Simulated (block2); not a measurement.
**[OF2]+ (SMILES F[O+]F): DMRG/STO-6G**

What is the vertical doublet–quartet gap of [OF2]+ at DMRG/STO-6G? 

The results are computed with block2 0.5.4.

6 further runs of the same task are left out: 6 set aside as unsound or not needed.

## (1) The molecule

[OF2]+ has 3 atoms, charge +1, and is taken as a doublet. SMILES: `F[O+]F`. The coordinates come from a PBE0-D4/def2-TZVP relaxation.

Bond lengths: F1–O2 1.297 Å, O2–F3 1.297 Å. Angles: F1–O2–F3 108.0°.

## (2) The energy at DMRG/STO-6G

run_dmrg.py reads:

```python
import numpy as np
from pyscf import cc, dft, gto, mcscf, mp, scf
from pyblock2._pyscf.ao2mo import integrals as itg
from pyblock2.driver.core import DMRGDriver, SymmetryTypes

geom = """
F
O 1 1.297325
F 2 1.297317 1 108.01616
"""
mol = gto.M(
    atom=geom,
    basis="sto-6g",
    charge=1,
    spin=1,
    verbose=3,
)
print("nao                            = %d" % (mol.nao))
mf = scf.ROHF(mol)
mf.conv_tol = 1e-10
mf.max_cycle = 200
mf.kernel()
if not mf.converged:
    mf = mf.newton().run(mf.mo_coeff, mf.mo_occ)
print("reference energy               = %.10f" % (mf.e_tot))
# MP2, CCSD and CCSD(T) with the same frozen core
ref = scf.UHF(mol).run(mf.make_rdm1(), conv_tol=1e-10)
pt = mp.MP2(ref, frozen=3).run()
mycc = cc.CCSD(ref, frozen=3)
mycc.max_cycle = 150
mycc.kernel()
print(f"E(MP2)                         = {pt.e_tot:.10f}")
if mycc.converged:
    print("E(CCSD)                        = %.10f" % (mycc.e_tot))
    print(f"E(CCSD(T))                     = {mycc.e_tot + mycc.ccsd_t():.10f}")
# a few density functionals on the same geometry and basis
ks = dft.UKS(mol, xc="r2scan").set(conv_tol=1e-9, verbose=3).run(mf.make_rdm1())
if ks.converged:
    print("E(r2SCAN)                      = %.8f" % (ks.e_tot))
ks = dft.UKS(mol, xc="wb97x").set(conv_tol=1e-9, verbose=3).run(mf.make_rdm1())
if ks.converged:
    print(f"E(wB97X)                       = {ks.e_tot:.8f}")
ks = dft.UKS(mol, xc="camb3lyp").set(conv_tol=1e-9, verbose=3).run(mf.make_rdm1())
if ks.converged:
    print("E(CAM-B3LYP)                   = %.8f" % (ks.e_tot))
ks = dft.UKS(mol, xc="lda,vwn5").set(conv_tol=1e-9, verbose=3).run(mf.make_rdm1())
if ks.converged:
    print("E(SVWN5)                       = %.8f" % (ks.e_tot))
ks = dft.UKS(mol, xc="m06l").set(conv_tol=1e-9, verbose=3).run(mf.make_rdm1())
if ks.converged:
    print(f"E(M06-L)                       = {ks.e_tot:.8f}")
ncas, n_elec, spin, ecore, h1e, g2e, orb_sym = itg.get_rhf_integrals(mf, ncore=3, ncas=12, pg_symm=False, g2e_symm=1)
drv = DMRGDriver(scratch="./tmp", symm_type=SymmetryTypes.SU2, stack_mem=1500 << 20, n_threads=1)
# order the orbitals along the chain
idx = drv.orbital_reordering(h1e, g2e, method="fiedler")
print("orbital order:", idx.tolist())
h1e = h1e[np.ix_(idx, idx)]
g2e = g2e[np.ix_(idx, idx, idx, idx)]
orb_sym = np.array(orb_sym)[idx]
drv.initialize_system(n_sites=ncas, n_elec=n_elec, spin=spin, orb_sym=orb_sym)
mpo = drv.get_qc_mpo(h1e=h1e, g2e=g2e, ecore=ecore, iprint=0)
occs = np.array([1.7] * 9 + [1.0] * 1 + [0.3] * 2)[idx]
mps = drv.get_random_mps(tag="GS", bond_dim=75, nroots=1, occs=occs)
bond_dims = [75] * 3 + [100] * 4
noises = [0.0001] * 3 + [1e-05] * 4 + [0]
thrds = [1e-07] * 7
e = drv.dmrg(mpo, mps, n_sweeps=13, tol=1e-06, bond_dims=bond_dims, noises=noises, thrds=thrds, iprint=1)
ms, dws, es = drv.get_dmrg_results()
print("DW                             = %.3e" % (dws[-1]))
print(f"final energy                   = {e:.10f}")
csf, coef = drv.get_csf_coefficients(mps, cutoff=0.08, iprint=1)
print("c0^2                           = %.4f" % (np.max(np.abs(coef)) ** 2))
# FCI check
ci = mcscf.CASCI(mf, 12, (10, 9))
ci.fix_spin_(ss=0.75)
ci.fcisolver.conv_tol = 1e-10
ci.fcisolver.max_cycle = 200
ci.kernel()
print("FCI energy                     = %.10f" % (ci.e_tot))
```

Command:

```bash
$ python run_dmrg.py
```

Standard output:

```text
nao                            = 15
converged SCF energy = -271.979180705797
reference energy               = -271.9791807058
converged SCF energy = -271.982085447288  <S^2> = 0.77910383  2S+1 = 2.0288951
E(UMP2) = -272.083780549677  E_corr = -0.101695102388828
E(SCS-UMP2) = -272.087730836822  E_corr = -0.105645389533808
E(UCCSD) = -272.1336827812838  E_corr = -0.1515973339953558
E(MP2)                         = -272.0837805497
E(CCSD)                        = -272.1336827813
UCCSD(T) correction = -0.00404050043977634
E(CCSD(T))                     = -272.1377232817
converged SCF energy = -272.994598520318  <S^2> = 0.75040689  2S+1 = 2.0004069
E(r2SCAN)                      = -272.99459852
converged SCF energy = -273.016908385841  <S^2> = 0.75053864  2S+1 = 2.0005386
E(wB97X)                       = -273.01690839
converged SCF energy = -272.942874515847  <S^2> = 0.75046708  2S+1 = 2.000467
E(CAM-B3LYP)                   = -272.94287452
converged SCF energy = -271.225012684161  <S^2> = 0.75014883  2S+1 = 2.0001488
E(SVWN5)                       = -271.22501268
converged SCF energy = -273.120252434579  <S^2> = 0.75051675  2S+1 = 2.0005167
E(M06-L)                       = -273.12025243
orbital order: [9, 5, 6, 0, 1, 2, 3, 10, 11, 8, 4, 7]

Sweep =    0 | Direction =  forward | Bond dimension =   75 | Noise =  1.00e-04 | Dav threshold =  1.00e-07
Time elapsed =      0.942 | E =    -272.1306707784 | DW = 3.52009e-07

Sweep =    1 | Direction = backward | Bond dimension =   75 | Noise =  1.00e-04 | Dav threshold =  1.00e-07
Time elapsed =      1.829 | E =    -272.1409205424 | DE = -1.02e-02 | DW = 4.38520e-07

Sweep =    2 | Direction =  forward | Bond dimension =   75 | Noise =  1.00e-04 | Dav threshold =  1.00e-07
Time elapsed =      2.641 | E =    -272.1410420301 | DE = -1.21e-04 | DW = 7.19814e-07

Sweep =    3 | Direction = backward | Bond dimension =  100 | Noise =  1.00e-05 | Dav threshold =  1.00e-07
Time elapsed =      3.500 | E =    -272.1410435192 | DE = -1.49e-06 | DW = 4.57853e-09

Sweep =    4 | Direction =  forward | Bond dimension =  100 | Noise =  1.00e-05 | Dav threshold =  1.00e-07
Time elapsed =      4.440 | E =    -272.1410435192 | DE = -7.25e-13 | DW = 8.61455e-09

Sweep =    5 | Direction = backward | Bond dimension =  100 | Noise =  1.00e-05 | Dav threshold =  1.00e-07
Time elapsed =      5.354 | E =    -272.1410435177 | DE = 1.51e-09 | DW = 4.51072e-09

Sweep =    6 | Direction =  forward | Bond dimension =  100 | Noise =  1.00e-05 | Dav threshold =  1.00e-07
Time elapsed =      6.291 | E =    -272.1410435177 | DE = -2.84e-14 | DW = 8.52621e-09

Sweep =    7 | Direction = backward | Bond dimension =  100 | Noise =  0.00e+00 | Dav threshold =  1.00e-07
Time elapsed =      7.130 | E =    -272.1410435146 | DE = 3.10e-09 | DW = 9.37853e-18

DW                             = 9.379e-18
final energy                   = -272.1410435146
DTRIE T =      0.002
Number of CSF =          9 (cutoff =      0.08)
Sum of weights of included CSF =    0.929973649389369

CSF          0 -22222200222  =    0.904373874281469
CSF          1 2-2222200222  =   -0.217911040292408
CSF          2 2-22222+0-22  =    0.105981088111636
CSF          3 2-2222+0-222  =    0.103821231553925
CSF          4 22-22220+-22  =    0.103517958564049
CSF          5 22-2222+022-  =   -0.096782125324550
CSF          6 -222222+0-22  =   -0.094849012214718
CSF          7 2-22222+02-2  =   -0.083693763943624
CSF          8 22-222+-0222  =    0.080633463882628
c0^2                           = 0.8179
CASCI E = -272.141043534262  E(CI) = -108.797965198471  S^2 = 0.7500000
FCI energy                     = -272.1410435343
```

It took 17 s on 1 thread of Arm Neoverse V2, shared host; peak memory 0.29 GiB.

## (3) The quartet: the energy at DMRG/STO-6G

block2_dmrg.py reads:

```python
import numpy as np
from pyscf import cc, dft, gto, mcscf, mp, scf
from pyblock2._pyscf.ao2mo import integrals as itg
from pyblock2.driver.core import DMRGDriver, SymmetryTypes

geom = """
F      0.920200    -0.309010     0.473410
O      0.000640     0.505210     0.055670
F     -0.920840    -0.196190    -0.529090
"""
mol = gto.M(
    atom=geom,
    basis="sto-6g",
    charge=1,
    spin=3,
    verbose=3,
    max_memory=2000,
)
print("basis functions = %d" % (mol.nao))
mf = scf.ROHF(mol)
mf.conv_tol = 1e-10
mf.max_cycle = 200
mf.kernel()
if not mf.converged:
    mf = mf.newton().run(mf.mo_coeff, mf.mo_occ)
print(f"SCF energy = {mf.e_tot:.10f}")
ref = scf.UHF(mol).run(mf.make_rdm1(), conv_tol=1e-10)
pt = mp.MP2(ref, frozen=3).run()
mycc = cc.CCSD(ref, frozen=3)
mycc.max_cycle = 150
mycc.kernel()
print(f"E(MP2) = {pt.e_tot:.10f}")
if mycc.converged:
    print(f"CCSD total energy = {mycc.e_tot:.10f}")
    print(f"CCSD(T) total energy = {mycc.e_tot + mycc.ccsd_t():.10f}")
ks = dft.UKS(mol, xc="r2scan").set(conv_tol=1e-9, verbose=3).run(mf.make_rdm1())
if ks.converged:
    print(f"E(r2SCAN) = {ks.e_tot:.8f}")
ks = dft.UKS(mol, xc="wb97x").set(conv_tol=1e-9, verbose=3).run(mf.make_rdm1())
if ks.converged:
    print("E(wB97X) = %.8f" % (ks.e_tot))
ks = dft.UKS(mol, xc="camb3lyp").set(conv_tol=1e-9, verbose=3).run(mf.make_rdm1())
if ks.converged:
    print(f"E(CAM-B3LYP) = {ks.e_tot:.8f}")
ks = dft.UKS(mol, xc="lda,vwn5").set(conv_tol=1e-9, verbose=3).run(mf.make_rdm1())
if ks.converged:
    print(f"E(SVWN5) = {ks.e_tot:.8f}")
ks = dft.UKS(mol, xc="m06l").set(conv_tol=1e-9, verbose=3).run(mf.make_rdm1())
if ks.converged:
    print(f"E(M06-L) = {ks.e_tot:.8f}")
ncas, n_elec, spin, ecore, h1e, g2e, orb_sym = itg.get_rhf_integrals(mf, ncore=3, ncas=12, pg_symm=False, g2e_symm=8)
dmrg = DMRGDriver(scratch="./tmp", symm_type=SymmetryTypes.SU2, stack_mem=1500 << 20, n_threads=1)
dmrg.initialize_system(n_sites=ncas, n_elec=n_elec, spin=spin, orb_sym=orb_sym)
mpo = dmrg.get_qc_mpo(h1e=h1e, g2e=g2e, ecore=ecore, iprint=1)
occs = np.array([1.7] * 8 + [1.0] * 3 + [0.3] * 1)
psi = dmrg.get_random_mps(tag="GS", bond_dim=50, nroots=1, occs=occs)
bond_dims = [50] * 3 + [100] * 4
noises = [0.0001] * 3 + [1e-05] * 4 + [0]
thrds = [1e-09] * 7
e = dmrg.dmrg(mpo, psi, n_sweeps=13, tol=1e-07, bond_dims=bond_dims, noises=noises, thrds=thrds, iprint=1)
ms, dws, es = dmrg.get_dmrg_results()
print("max discarded weight = %.3e" % (dws[-1]))
print(f"final energy = {e:.10f}")
dm1 = dmrg.get_1pdm(psi)
print("NOONs =", np.round(np.linalg.eigvalsh(dm1)[::-1], 5).tolist())
c_act = mf.mo_coeff[:, 3:15]
dm_ao = c_act @ dm1 @ c_act.T + 2 * mf.mo_coeff[:, :3] @ mf.mo_coeff[:, :3].T
print("dipole / D =", np.round(scf.hf.dip_moment(mol, dm_ao, verbose=0), 4).tolist())
print("max block entropy = %.4f" % (max(dmrg.get_bipartite_entanglement(psi))))
csf, coef = dmrg.get_csf_coefficients(psi, cutoff=0.05, iprint=1)
print(f"leading coefficient squared = {np.max(np.abs(coef)) ** 2:.4f}")
ci = mcscf.CASCI(mf, 12, (11, 8))
ci.fix_spin_(ss=3.75)
ci.fcisolver.conv_tol = 1e-10
ci.fcisolver.max_cycle = 200
ci.kernel()
print(f"E(FCI) = {ci.e_tot:.10f}")
```

Command:

```bash
$ python block2_dmrg.py
```

Standard output:

```text
basis functions = 15
converged SCF energy = -271.6819340624
SCF energy = -271.6819340624
converged SCF energy = -271.707987538498  <S^2> = 3.8741105  2S+1 = 4.0615812
E(UMP2) = -271.805628489537  E_corr = -0.0976409510389022
E(SCS-UMP2) = -271.79158378954  E_corr = -0.0835962510415025
E(UCCSD) = -271.8611147835208  E_corr = -0.1531272450223978
E(MP2) = -271.8056284895
CCSD total energy = -271.8611147835
UCCSD(T) correction = -0.016271899143181
CCSD(T) total energy = -271.8773866827

WARN: HOMO -0.419617421934267 >= LUMO -0.607699968843295

WARN: HOMO -0.348816732972818 >= LUMO -0.629478535582607

WARN: HOMO -0.403348552040336 >= LUMO -0.620733804601158

WARN: HOMO -0.40521105951058 >= LUMO -0.621446286402142

WARN: HOMO -0.405111146056146 >= LUMO -0.624208368971475

WARN: HOMO -0.404654334701196 >= LUMO -0.624306211182167

WARN: HOMO -0.404698111554845 >= LUMO -0.62421231867433

WARN: HOMO -0.404697464737992 >= LUMO -0.624193436362561

WARN: HOMO -0.404696848984713 >= LUMO -0.624193816477938

WARN: HOMO -0.404696828129516 >= LUMO -0.624194203359868

WARN: HOMO -0.404696742358558 >= LUMO -0.62419406683395

SCF not converged.
SCF energy = -272.744941875367 after 50 cycles  <S^2> = 3.7557375  2S+1 = 4.0028677
converged SCF energy = -272.753589215718  <S^2> = 3.7618506  2S+1 = 4.0059209
E(wB97X) = -272.75358922

WARN: HOMO -0.501339904824908 >= LUMO -0.536938872116383
[... 7 lines left out ...]
WARN: HOMO -0.515637569755091 >= LUMO -0.528923898030492
[... 14 lines left out ...]
WARN: HOMO -0.386125596548137 >= LUMO -0.588741783625404
[... 13 lines left out ...]
WARN: HOMO -0.37348573420641 >= LUMO -0.627767690255662
[... 13 lines left out ...]
WARN: HOMO -0.366858507837802 >= LUMO -0.624764241425923
[... 13 lines left out ...]
WARN: HOMO -0.366042722717392 >= LUMO -0.622809430616988
[... 13 lines left out ...]
WARN: HOMO -0.373114934908502 >= LUMO -0.620858700205614
[... 13 lines left out ...]
WARN: HOMO -0.367839402923783 >= LUMO -0.62347662072241
[... 13 lines left out ...]
WARN: HOMO -0.369383791583489 >= LUMO -0.620841054896199
[... 13 lines left out ...]
WARN: HOMO -0.368796659368227 >= LUMO -0.622196040959357
[... 1 line left out ...]
SCF not converged.
[... 10 lines left out ...]
WARN: HOMO -0.41393626002958 >= LUMO -0.580572128931576
[... 13 lines left out ...]
WARN: HOMO -0.401455059152902 >= LUMO -0.6316712975298
[... 13 lines left out ...]
WARN: HOMO -0.401198601015189 >= LUMO -0.63548511929871
[... 11 lines left out ...]
integral symmetrize error =  0.0
integral cutoff error =  0.0
[... 41 lines left out ...]
Sweep =    7 | Direction = backward | Bond dimension =  100 | Noise =  0.00e+00 | Dav threshold =  1.00e-08
Time elapsed =      7.488 | E =    -271.8874966692 | DE = -9.80e-07 | DW = 7.31848e-18

Sweep =    8 | Direction =  forward | Bond dimension =  100 | Noise =  0.00e+00 | Dav threshold =  1.00e-08
Time elapsed =      8.344 | E =    -271.8874966801 | DE = -1.09e-08 | DW = 2.25905e-19

max discarded weight = 2.259e-19
final energy = -271.8874966801
NOONs = [1.99905, 1.99851, 1.99073, 1.97116, 1.96872, 1.95304, 1.95032, 1.7831, 1.22077, 1.07691, 0.85205, 0.23565]
dipole / D = [-0.0108, -0.1337, -0.0206]
max block entropy = 1.2635
mps center changed (temporarily)
DTRIE T =      0.001
Number of CSF =         17 (cutoff =      0.05)
Sum of weights of included CSF =    0.955978632026615

CSF          0 22222222---0  =    0.828291462204800
CSF          1 2222222-2-0-  =    0.386315828945182
CSF          2 222222--22-0  =    0.158865029329771
CSF          3 2222-2222--0  =    0.152548583002655
CSF          4 22222-22-2-0  =    0.141127956682069
CSF          5 222+2-22-2--  =    0.083312096396179
CSF          6 2222222+----  =   -0.079800013972412
CSF          7 22202222---2  =   -0.076773853524991
CSF          8 222-22222-0-  =   -0.073106336928019
CSF          9 222+22--22--  =    0.067116829006985
CSF         10 222222-2-20-  =   -0.067012704956171
CSF         11 2222-2-2220-  =   -0.065416027285557
CSF         12 222-222-2-20  =    0.061504579222063
CSF         13 222-22-222-0  =    0.054112550307095
CSF         14 2222--22-220  =    0.051806845668646
CSF         15 222+-222--2-  =   -0.050265813729505
CSF         16 222--2222-+-  =    0.050017784166475
leading coefficient squared = 0.6861
CASCI E = -271.887496905299  E(CI) = -108.544939076082  S^2 = 3.7500000
E(FCI) = -271.8874969053
```

Run time: 21 s. Hardware: 1 thread of Arm Neoverse V2, shared host; peak memory 0.29 GiB.

## (4) Summary of results

Level: DMRG/STO-6G, 3 core orbitals frozen.

| quantity | value |
| --- | --- |
| run 1, DMRG/STO-6G: total energy | -272.14104 Eh |
| quartet: total energy | -271.88750 Eh |
| vertical energy of the quartet above the doublet | 6.899 eV |

In words: At this shape the quartet lies 6.90 eV (666 kJ/mol) above the doublet. In a minimal basis such a difference can be off by several eV, whatever the method.
